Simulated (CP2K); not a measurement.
**C3H5NO (SMILES CC1=NCO1), step by step**

Wanted: a structure relaxation (PDG), then a geometry optimisation of C3H5NO. 

The calculation is run with CP2K 2026.2.

5 further runs of the same task are left out: 1 that didn't finish, 4 set aside as unsound or not needed.

**1. The structure to begin with**

C3H5NO has 10 atoms, charge 0, and is taken as a singlet. SMILES: `CC1=NCO1`. The coordinates come from a GFN2-xTB relaxation. The run starts from this shape.

Bond lengths: C1–C2 1.471 Å, C2–N3 1.287 Å, N3–C4 1.457 Å, C2–O5 1.365 Å, C4–O5 1.441 Å, C1–H6 1.089 Å, C1–H7 1.086 Å, C1–H8 1.089 Å, C4–H9 1.089 Å, C4–H10 1.089 Å. Some angles: C1–C2–N3 133.8°, C1–C2–O5 125.5°, N3–C2–O5 100.7°, C2–N3–C4 85.9°, N3–C4–O5 89.7°, C2–O5–C4 83.7°, C2–C1–H6 109.8°, C2–C1–H7 109.1°, C2–C1–H8 109.8°, N3–C4–H9 114.8°.

**2. A geometry optimisation at PDG (run 1)**

qs.inp reads:

```
&GLOBAL
  PROJECT_NAME qs
  RUN_TYPE GEO_OPT
  PRINT_LEVEL LOW
&END

&MOTION
  &GEO_OPT
    OPTIMIZER BFGS
    MAX_ITER 100
    MAX_FORCE 4.5E-04
    RMS_FORCE 3.0E-04
  &END
  &PRINT
    &TRAJECTORY
      &EACH
        GEO_OPT 1
      &END
    &END
    &FORCES ON
      &EACH
        GEO_OPT 1
      &END
    &END
    &RESTART OFF
    &END
    &RESTART_HISTORY OFF
    &END
  &END
&END

&FORCE_EVAL
  METHOD QS
  &DFT
    &QS
      METHOD PDG
      EPS_DEFAULT 1.0E-10
      &SE
        &COULOMB
          CUTOFF [angstrom] 50
          RC_RANGE [angstrom] 0
        &END
        &EXCHANGE
          CUTOFF [angstrom] 50
          RC_RANGE [angstrom] 0
        &END
      &END
    &END
    &POISSON
      PERIODIC NONE
      POISSON_SOLVER ANALYTIC
    &END
    &SCF
      SCF_GUESS ATOMIC
      EPS_SCF 1.0E-07
      MAX_SCF 150
      ADDED_MOS 2
      &DIAGONALIZATION
        ALGORITHM STANDARD
      &END
      &MIXING
        METHOD DIRECT_P_MIXING
        ALPHA 0.4
      &END
    &END
    &PRINT
      &MOMENTS
        PERIODIC F
        REFERENCE COM
        MAX_MOMENT 1
      &END
      &MULLIKEN OFF
      &END
      &HIRSHFELD OFF
      &END
    &END
  &END
  &SUBSYS
    &CELL
      ABC 14.2 13.4 12.9
      PERIODIC NONE
    &END
    &COORD
      UNIT bohr
      C     -2.3996687    -1.7593350    -0.7640541
      C     -0.1607401    -0.2791881    -0.0415362
      N      2.0606141    -0.8676489     0.7575912
      C      2.5415872     1.8422940     0.8118263
      O      0.0115462     2.2945810    -0.0883447
      H     -4.0265906    -1.1423772     0.3347272
      H     -2.0278273    -3.7482907    -0.4239979
      H     -2.8213233    -1.4562230    -2.7559955
      H      2.8525794     2.6248296     2.6892504
      H      3.9698422     2.4913771    -0.5194857
    &END
    &TOPOLOGY
      &CENTER_COORDINATES
      &END
    &END
  &END
&END
```

On the command line:

```
$ OMP_NUM_THREADS=1 cp2k.psmp -i qs.inp -o qs.out
```

Standard output:

```text
CP2K| version string:                                       CP2K version 2026.2
[...]
 GLOBAL| Method name                                                        CP2K
[...]
 GLOBAL| Run type                                                        GEO_OPT
[...]
                             - Atoms:                                         10
[...]
                             - Spherical basis functions:                     25
[...]
 Number of electrons:                                                         28
[...]
     1 P_Mix/Diag. 0.40E+00    0.0     0.79667067       -25.1457081631 -2.51E+01
[...]
  *** SCF run converged in    18 steps ***
[...]
 ENERGY| Total FORCE_EVAL ( QS ) energy [hartree]            -32.981465525195347
[...]
 OPT| Step number                                                              0
[...]
 OPT| Total energy [hartree]                                      -32.9814655252
[...]
 OPT| Step number                                                              4
[...]
 OPT| Total energy [hartree]                                      -32.9927379409
[...]
 OPT| Step number                                                              5
[...]
 OPT| Total energy [hartree]                                      -32.9927397460
[...]
 ***                    GEOMETRY OPTIMIZATION COMPLETED                      ***
[...]
    11 DIIS/Diag.  0.53E-07    0.0     0.00000006       -32.9927397460 -8.53E-14
  *** SCF run converged in    11 steps ***
  Core-core repulsion energy [eV]:                           2117.90861099421863
  Core Hamiltonian energy [eV]:                             -1402.99247362957158
  Two-electron integral energy [eV]:                        -3225.38848614722838
  Electronic energy [eV]:                                   -3015.68671670318554
  Total energy [eV]:                                         -897.77810570896679
  Atomic reference energy [eV]:                               897.50364832995649
  Heat of formation [kcal/mol]:                                -6.32913801794213
[...]
 SE_DIPOLE| Moment [Debye]          1.37998865      -0.69114028       0.51970308
 SE_DIPOLE| Derivative [a.u.]       0.00000000       0.00000000       0.00000000
 ENERGY| Total FORCE_EVAL ( QS ) energy [hartree]            -32.992739746040392
[...]
```

Wall time 1.1 s (1 thread of Intel Xeon at 2.60GHz (Ice Lake), shared host); peak memory 0.19 GiB.

Step by step:

| step | energy from the first frame kept (eV) | largest force (eV/Å) |
| --- | --- | --- |
| 1 | 0.0000 | 1.1246 |
| 2 | -0.0525 | 0.7173 |
| 3 | -0.0597 | 0.3450 |
| 4 | -0.0607 | 0.0301 |
| 5 | -0.0607 | 0.0220 |
| 6 | -0.0607 | 0.0220 |

After the run. Bond lengths: C1–C2 1.467 Å, C2–N3 1.318 Å, N3–C4 1.504 Å, C2–O5 1.386 Å, C4–O5 1.479 Å, C1–H6 1.094 Å, C1–H7 1.093 Å, C1–H8 1.094 Å, C4–H9 1.111 Å, C4–H10 1.111 Å. Some angles: C1–C2–N3 136.5°, C1–C2–O5 126.6°, N3–C2–O5 96.9°, C2–N3–C4 89.6°, N3–C4–O5 85.5°, C2–O5–C4 88.1°, C2–C1–H6 112.4°, C2–C1–H7 112.5°, C2–C1–H8 112.2°, N3–C4–H9 117.0°.

**3. A geometry optimisation at PDG (run 2)**

mol.inp reads:

```
&GLOBAL
 PROJECT mol
 RUN_TYPE GEO_OPT
 PRINT_LEVEL LOW
&END GLOBAL

&FORCE_EVAL
 METHOD QUICKSTEP
 &DFT
  CHARGE 0
  MULTIPLICITY 1
  &QS
   METHOD PDG
   EPS_DEFAULT 1.0E-10
   &SE
    &COULOMB
     CUTOFF [angstrom] 50
     RC_RANGE [angstrom] 0
    &END COULOMB
    &EXCHANGE
     CUTOFF [angstrom] 50
     RC_RANGE [angstrom] 0
    &END EXCHANGE
   &END SE
  &END QS
  &POISSON
   PERIODIC NONE
   POISSON_SOLVER ANALYTIC
  &END POISSON
  &SCF
   SCF_GUESS ATOMIC
   EPS_SCF 1.0E-07
   MAX_SCF 150
   ADDED_MOS 2
   &DIAGONALIZATION
    ALGORITHM STANDARD
   &END DIAGONALIZATION
   &MIXING
    METHOD DIRECT_P_MIXING
    ALPHA 0.4
   &END MIXING
  &END SCF
  &PRINT
   &MOMENTS
    PERIODIC F
    REFERENCE COM
    MAX_MOMENT 1
   &END MOMENTS
   &MULLIKEN OFF
   &END MULLIKEN
   &HIRSHFELD OFF
   &END HIRSHFELD
  &END PRINT
 &END DFT
 &SUBSYS
  &CELL
   ABC [angstrom] 14.2 13.4 12.9
   PERIODIC NONE
  &END CELL
  &COORD
   UNIT bohr
   C     -2.3996687    -1.7593350    -0.7640541
   C     -0.1607401    -0.2791881    -0.0415362
   N      2.0606141    -0.8676489     0.7575912
   C      2.5415872     1.8422940     0.8118263
   O      0.0115462     2.2945810    -0.0883447
   H     -2.7954189    -1.4912849    -2.7656444
   H     -4.0012078    -1.1475211     0.3631581
   H     -2.0429583    -3.7615112    -0.4453839
   H      2.8525794     2.6248296     2.6892504
   H      3.9698422     2.4913771    -0.5194857
  &END COORD
  &TOPOLOGY
   &CENTER_COORDINATES
   &END CENTER_COORDINATES
  &END TOPOLOGY
 &END SUBSYS
&END FORCE_EVAL

&MOTION
 &GEO_OPT
  OPTIMIZER BFGS
  MAX_ITER 100
  MAX_FORCE 4.5E-04
  RMS_FORCE 3.0E-04
 &END GEO_OPT
 &PRINT
  &TRAJECTORY
   &EACH
    GEO_OPT 1
   &END EACH
  &END TRAJECTORY
  &FORCES ON
   &EACH
    GEO_OPT 1
   &END EACH
  &END FORCES
  &RESTART OFF
  &END RESTART
  &RESTART_HISTORY OFF
  &END RESTART_HISTORY
 &END PRINT
&END MOTION
```

On the command line:

```
$ OMP_NUM_THREADS=1 cp2k.psmp mol.inp > mol.out
```

Standard output:

```text
CP2K| version string:                                       CP2K version 2026.2
[...]
 GLOBAL| Method name                                                        CP2K
[...]
 GLOBAL| Run type                                                        GEO_OPT
[...]
                             - Atoms:                                         10
[...]
                             - Spherical basis functions:                     25
[...]
 Number of electrons:                                                         28
[...]
     1 P_Mix/Diag. 0.40E+00    0.0     0.79727114       -25.1457476467 -2.51E+01
[...]
  *** SCF run converged in    18 steps ***
[...]
 ENERGY| Total FORCE_EVAL ( QS ) energy [hartree]            -32.981450071352015
[...]
 OPT| Step number                                                              0
[...]
 OPT| Total energy [hartree]                                      -32.9814500714
[...]
 OPT| Step number                                                              5
[...]
 OPT| Total energy [hartree]                                      -32.9927397456
[...]
 OPT| Step number                                                              6
[...]
 OPT| Total energy [hartree]                                      -32.9927405196
[...]
 ***                    GEOMETRY OPTIMIZATION COMPLETED                      ***
[...]
    11 DIIS/Diag.  0.50E-07    0.0     0.00000009       -32.9927405196 -1.56E-13
  *** SCF run converged in    11 steps ***
  Core-core repulsion energy [eV]:                           2117.96684298542641
  Core Hamiltonian energy [eV]:                             -1402.99852369649625
  Two-electron integral energy [eV]:                        -3225.49289209316885
  Electronic energy [eV]:                                   -3015.74496974308067
  Total energy [eV]:                                         -897.77812675765426
  Atomic reference energy [eV]:                               897.50364832995649
  Heat of formation [kcal/mol]:                                -6.32962341224548
[...]
 SE_DIPOLE| Moment [Debye]          1.38406232      -0.68940548       0.51743846
 SE_DIPOLE| Derivative [a.u.]       0.00000000       0.00000000       0.00000000
 ENERGY| Total FORCE_EVAL ( QS ) energy [hartree]            -32.992740519565459
[...]
```

It took 1.1 s on 1 thread of Intel Xeon at 2.60GHz (Ice Lake), shared host; peak memory 0.19 GiB.

The path in brief:

| step | energy from the first frame kept (eV) | largest force (eV/Å) |
| --- | --- | --- |
| 1 | 0.0000 | 1.1253 |
| 2 | -0.0525 | 0.7142 |
| 3 | -0.0596 | 0.3363 |
| 4 | -0.0605 | 0.0291 |
| 5 | -0.0606 | 0.0317 |
| 6 | -0.0606 | 0.0074 |
| 7 | -0.0606 | 0.0074 |

After the run. Bond lengths: C1–C2 1.467 Å, C2–N3 1.318 Å, N3–C4 1.504 Å, C2–O5 1.386 Å, C4–O5 1.479 Å, C1–H6 1.094 Å, C1–H7 1.094 Å, C1–H8 1.093 Å, C4–H9 1.111 Å, C4–H10 1.111 Å. Some angles: C1–C2–N3 136.6°, C1–C2–O5 126.5°, N3–C2–O5 96.9°, C2–N3–C4 89.6°, N3–C4–O5 85.5°, C2–O5–C4 88.1°, C2–C1–H6 112.3°, C2–C1–H7 112.4°, C2–C1–H8 112.5°, N3–C4–H9 117.0°.

**4. Outcome**

```
                                                           quantity          value
                                run 1, PDG: total energy at the end   -32.99274 Eh
run 1, PDG: dipole moment (of the density that the program reports)         1.63 D
                                      run 1, PDG: heat of formation  -6.3 kcal/mol
                                run 2, PDG: total energy at the end   -32.99274 Eh
```

In words: The optimisation (run 1, PDG) took 5 steps and changed the energy by -0.307 eV. The optimisation (run 2, PDG) took 6 steps and changed the energy by -0.307 eV.
